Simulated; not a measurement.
Born–Oppenheimer molecular dynamics of H8OSi2 (11 atoms, charge 0, multiplicity 1). It starts at the highest image of a converged band. Of that band: Neighbouring images differ by up to 1.6 eV, so the band resolves the path poorly. A vibrational analysis at the climbing image gives one clearly imaginary mode, 1237i cm⁻¹: a first-order saddle point.

Theory: RKS PBE/6-31G*.

* ensemble: NVE (velocity Verlet)
* time step: 0.5 fs
* steps asked: 200
* starting velocities drawn for: 100 K
* seed: 5116

Frames 2.5 fs apart, positions in Å.

Velocities at 15 fs (Å/ps):

```
Si 2.67 -1.46 -2.48
O -2.73 0.17 5.15
H -6.96 10.06 6.67
H -8.79 11.85 -9.34
Si -1.18 -0.07 0.77
H 16.03 0.08 -4.90
H 12.25 -2.05 -13.26
H 1.82 -7.55 7.75
H -6.00 17.25 -31.74
H 6.95 15.77 -30.75
H -13.55 -5.55 41.34
```

```xyz
11
Properties=species:S:1:pos:R:3 time_fs=15 energy_less_start_eV=-0.237 T=304
Si 0.338 -0.102 -0.157
O -0.228 -0.232 1.746
H -1.190 -0.365 1.942
H 1.645 0.602 -0.442
Si -1.095 1.783 -0.417
H -2.551 1.618 0.008
H -0.661 3.029 0.319
H -1.125 2.096 -1.892
H -0.121 -0.931 -1.334
H 1.107 -1.405 0.397
H 0.233 -1.125 1.841
11
Properties=species:S:1:pos:R:3 time_fs=17.5 energy_less_start_eV=-0.305 T=362
Si 0.346 -0.106 -0.165
O -0.236 -0.233 1.761
H -1.203 -0.334 1.956
H 1.623 0.635 -0.472
Si -1.098 1.783 -0.415
H -2.512 1.617 -0.005
H -0.628 3.023 0.285
H -1.119 2.077 -1.874
H -0.137 -0.880 -1.417
H 1.117 -1.359 0.329
H 0.193 -1.125 1.948
11
Properties=species:S:1:pos:R:3 time_fs=20 energy_less_start_eV=-0.351 T=402
Si 0.354 -0.111 -0.176
O -0.244 -0.237 1.780
H -1.208 -0.291 1.964
H 1.602 0.677 -0.513
Si -1.101 1.783 -0.412
H -2.503 1.611 -0.009
H -0.591 3.023 0.255
H -1.111 2.060 -1.870
H -0.147 -0.808 -1.491
H 1.116 -1.318 0.287
H 0.140 -1.100 2.060
11
Properties=species:S:1:pos:R:3 time_fs=22.5 energy_less_start_eV=-0.432 T=472
Si 0.363 -0.115 -0.192
O -0.253 -0.242 1.803
H -1.220 -0.238 1.970
H 1.582 0.724 -0.565
Si -1.102 1.782 -0.408
H -2.535 1.604 -0.001
H -0.554 3.029 0.232
H -1.100 2.043 -1.885
H -0.141 -0.719 -1.540
H 1.116 -1.304 0.281
H 0.091 -1.079 2.180
11
Properties=species:S:1:pos:R:3 time_fs=25 energy_less_start_eV=-0.481 T=513
Si 0.373 -0.118 -0.212
O -0.263 -0.246 1.829
H -1.239 -0.175 1.974
H 1.560 0.766 -0.619
Si -1.103 1.781 -0.405
H -2.579 1.603 0.013
H -0.525 3.037 0.216
H -1.090 2.024 -1.903
H -0.119 -0.626 -1.565
H 1.119 -1.322 0.304
H 0.047 -1.067 2.305
11
Properties=species:S:1:pos:R:3 time_fs=27.5 energy_less_start_eV=-0.477 T=510
Si 0.383 -0.118 -0.236
O -0.274 -0.252 1.859
H -1.245 -0.111 1.978
H 1.534 0.794 -0.668
Si -1.105 1.779 -0.400
H -2.599 1.615 0.024
H -0.510 3.039 0.204
H -1.082 2.000 -1.908
H -0.087 -0.552 -1.585
H 1.116 -1.349 0.339
H -0.008 -1.035 2.414
11
Properties=species:S:1:pos:R:3 time_fs=30 energy_less_start_eV=-0.512 T=540
Si 0.394 -0.118 -0.262
O -0.287 -0.259 1.891
H -1.237 -0.049 1.987
H 1.511 0.806 -0.706
Si -1.107 1.777 -0.395
H -2.580 1.639 0.026
H -0.510 3.032 0.195
H -1.077 1.970 -1.894
H -0.053 -0.515 -1.622
H 1.094 -1.355 0.364
H -0.075 -0.985 2.507
11
Properties=species:S:1:pos:R:3 time_fs=32.5 energy_less_start_eV=-0.589 T=606
Si 0.406 -0.116 -0.289
O -0.300 -0.264 1.926
H -1.234 0.012 2.004
H 1.504 0.808 -0.731
Si -1.109 1.774 -0.390
H -2.539 1.672 0.026
H -0.522 3.023 0.193
H -1.076 1.940 -1.872
H -0.020 -0.520 -1.681
H 1.052 -1.330 0.366
H -0.144 -0.950 2.606
11
Properties=species:S:1:pos:R:3 time_fs=35 energy_less_start_eV=-0.638 T=648
Si 0.417 -0.113 -0.318
O -0.315 -0.267 1.962
H -1.237 0.072 2.031
H 1.524 0.807 -0.745
Si -1.111 1.770 -0.384
H -2.513 1.706 0.035
H -0.538 3.018 0.200
H -1.080 1.914 -1.860
H 0.014 -0.558 -1.740
H 1.001 -1.289 0.351
H -0.213 -0.923 2.706
11
Properties=species:S:1:pos:R:3 time_fs=37.5 energy_less_start_eV=-0.720 T=719
Si 0.428 -0.108 -0.350
O -0.331 -0.271 2.002
H -1.228 0.127 2.064
H 1.569 0.803 -0.748
Si -1.110 1.765 -0.378
H -2.527 1.732 0.059
H -0.549 3.021 0.217
H -1.088 1.897 -1.867
H 0.054 -0.613 -1.772
H 0.959 -1.265 0.339
H -0.284 -0.877 2.781
11
Properties=species:S:1:pos:R:3 time_fs=40 energy_less_start_eV=-0.815 T=801
Si 0.437 -0.101 -0.386
O -0.350 -0.275 2.046
H -1.212 0.178 2.099
H 1.627 0.791 -0.739
Si -1.108 1.759 -0.372
H -2.563 1.746 0.093
H -0.554 3.024 0.238
H -1.103 1.891 -1.880
H 0.098 -0.671 -1.771
H 0.934 -1.275 0.348
H -0.350 -0.825 2.844
11
Properties=species:S:1:pos:R:3 time_fs=42.5 energy_less_start_eV=-0.863 T=842
Si 0.447 -0.093 -0.425
O -0.370 -0.277 2.090
H -1.202 0.237 2.131
H 1.681 0.766 -0.718
Si -1.106 1.752 -0.367
H -2.582 1.743 0.123
H -0.553 3.018 0.257
H -1.124 1.897 -1.884
H 0.141 -0.724 -1.752
H 0.916 -1.297 0.371
H -0.403 -0.792 2.925
```

Of the whole run (100 fs, mean temperature of the second half 1151 K): The conserved energy stayed within 0.046 meV per atom of its start (net change 9.1e-05 meV per atom), so the integration is sound. The kinetic energy rose, since the run started high on the potential surface and went downhill. It ends in pieces (H2O + H6Si2), so much of that is their flight and rotation, not heat. A run of 0.1 ps of so small a system gives no equilibrium averages. The orbitals stay closed-shell, which can raise the energy where a bond breaks towards radicals; this wasn't checked here.

Time of the run: 5.7 min on 1 thread of Arm Neoverse V2 (shared host), peak memory 0.11 GiB.
